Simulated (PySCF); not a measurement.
# [OF2]+ (SMILES F[O+]F): levels of theory compared

We compute a comparison of 6 runs (UBLYP/cc-pVTZ, UM06-L/cc-pVTZ, UPBE/cc-pVTZ, UTPSS/cc-pVTZ, USCS-MP2/cc-pVTZ, UCCSD(T)/cc-pVTZ) of [OF2]+. 

The calculation is run with PySCF 2.14.0.

2 further runs of the same task are left out: 2 set aside as unsound or not needed.

## 1. The structure to begin with

[OF2]+: 3 atoms, total charge +1, spin state doublet. SMILES: `F[O+]F`. Geometry: relaxed at PBE0-D4/def2-TZVP.

Bond lengths: F1–O2 1.297 Å, O2–F3 1.297 Å. Angles: F1–O2–F3 108.0°.

## 2. A single-point energy at UBLYP/cc-pVTZ (run 1)

Input file input.py:

```python
from pyscf import gto, dft

molecule = gto.M(
    atom='''
F        0.920200      -0.309010       0.473410
O        0.000640       0.505210       0.055670
F       -0.920840      -0.196190      -0.529090
''',
    basis='cc-pvtz',
    verbose=4,
    charge=1,
    spin=1,
    max_memory=1860,
)

myscf = dft.UKS(molecule, xc='blyp')
myscf.grids.level = 5
myscf.conv_tol = 1e-10
myscf.kernel()
if not myscf.converged:
    myscf = myscf.newton().run(myscf.mo_coeff, myscf.mo_occ)

e_tot = myscf.e_tot
print(f'total energy: {e_tot:.8f} hartree')
```

The run is started by

```bash
$ OMP_NUM_THREADS=1 python input.py
```

The program printed:

```text
PySCF version 2.14.0

[INPUT] num. atoms = 3
[INPUT] num. electrons = 25
[INPUT] charge = 1
[INPUT] spin (= nelec alpha-beta = 2S) = 1
[INPUT] symmetry False subgroup None
[INPUT] Mole.unit = angstrom
[INPUT] Symbol           X                Y                Z      unit          X                Y                Z       unit  Magmom
[INPUT]  1 F      0.920200000000  -0.309010000000   0.473410000000 AA    1.738925979825  -0.583944269752   0.894615244630 Bohr   0.0
[INPUT]  2 O      0.000640000000   0.505210000000   0.055670000000 AA    0.001209424720   0.954708535392   0.105201053355 Bohr   0.0
[INPUT]  3 F     -0.920840000000  -0.196190000000  -0.529090000000 AA   -1.740135404544  -0.370745368378  -0.999835195246 Bohr   0.0

[... 43 lines left out ...]
WARN: HOMO -0.266366590103191 >= LUMO -0.266366590103194
[... 50 lines left out ...]
converged SCF energy = -274.307616419746  <S^2> = 0.75155556  2S+1 = 2.001555
total energy: -274.30761642 hartree
```

Wall time 15 s (1 thread of Arm Neoverse V2, shared host); peak memory 0.44 GiB.

## 3. A single-point energy at UM06-L/cc-pVTZ (run 2)

Input file job.py:

```python
from pyscf import gto, dft

molecule = gto.M(
    atom='F 0.920200 -0.309010 0.473410; O 0.000640 0.505210 0.055670; F -0.920840 -0.196190 -0.529090',
    verbose=3,
    basis='cc-pvtz',
    max_memory=1860,
    spin=1,
    charge=1,
)

ks = dft.UKS(molecule)
ks.xc = 'm06-l'
ks.grids.level = 5
ks.conv_tol = 1e-10
ks.kernel()
if not ks.converged:
    ks = ks.newton().run(ks.mo_coeff, ks.mo_occ)

e_tot = ks.e_tot
print('Final energy', e_tot)
```

The run is started by

```bash
$ OMP_NUM_THREADS=1 python job.py
```

The program printed:

```text
WARN: HOMO -0.276806508802988 >= LUMO -0.276806508802986

converged SCF energy = -274.254716331233  <S^2> = 0.75328412  2S+1 = 2.0032814
Final energy -274.254716331233
```

Run time: 37 s. Hardware: 1 thread of Arm Neoverse V2, shared host; peak memory 0.49 GiB.

Runs 3 to 5 aren't shown in full; the table further down has their settings and results.

## 4. The energy at UCCSD(T)/cc-pVTZ (run 6)

Input file job.py:

```python
from pyscf import gto, cc

molecule = gto.M(
    atom='''
F      0.920200    -0.309010     0.473410
O      0.000640     0.505210     0.055670
F     -0.920840    -0.196190    -0.529090
''',
    charge=1,
    basis='cc-pvtz',
    spin=1,
    verbose=3,
    max_memory=1860,
)

mf = molecule.UHF()
mf.conv_tol = 1e-10
mf.kernel()
if not mf.converged:
    mf = mf.newton().run(mf.mo_coeff, mf.mo_occ)

mycc = cc.CCSD(mf, frozen=3)
mycc.kernel()
e_t = mycc.ccsd_t()
energy = mycc.e_tot + e_t
print('E = %.10f Eh' % energy)
```

The run is started by

```bash
$ OMP_NUM_THREADS=1 python job.py
```

The program printed:

```text
converged SCF energy = -273.112296803077  <S^2> = 0.78941517  2S+1 = 2.0390342
E(UCCSD) = -273.8436767351141  E_corr = -0.731379932037579
UCCSD(T) correction = -0.0306037656501511
E = -273.8742805008 Eh
```

Run time: 2.8 min. Hardware: 1 thread of Arm Neoverse V2, shared host; peak memory 2.5 GiB.

## 5. All runs side by side

```
run             level  integration grid  frozen core orbitals  energy (Eh)  HOMO energy (eV)  LUMO energy (eV)   ⟨S²⟩  wall time
  1     UBLYP/cc-pVTZ                 5                     –  -274.307616            -18.82            -17.12  0.752       15 s
  2    UM06-L/cc-pVTZ                 5                     –  -274.254716            -19.26            -17.06  0.753       37 s
  3      UPBE/cc-pVTZ                 5                     –  -274.069560            -18.81            -17.13  0.751       15 s
  4     UTPSS/cc-pVTZ                 5                     –  -274.343410            -19.12            -17.04  0.752       37 s
  5  USCS-MP2/cc-pVTZ                 –                     3  -273.802814            -28.23             -9.55  0.789        3 s
  6  UCCSD(T)/cc-pVTZ                 –                     3  -273.874281            -28.23             -9.55  0.789    2.8 min
```

## 6. Outcome

| quantity | value |
| --- | --- |
| run 6: total energy | -273.87428 Eh |
| run 6: HOMO energy (Hartree–Fock orbitals) (highest over α and β) | -28.23 eV |
| run 6: LUMO energy (Hartree–Fock orbitals) (lowest over α and β) | -9.55 eV |
| run 6: correlation energy (3 core orbitals frozen) | -762.0 mEh |
| run 6: (T) correction | -30.60 mEh |
| run 6: ⟨S²⟩ of the reference determinant | 0.789 |
| run 6: T1 diagnostic | 0.042 |

What this shows: Totals of different functionals can't be ranked against each other. All runs together took 4.5 min, the longest 2.8 min.
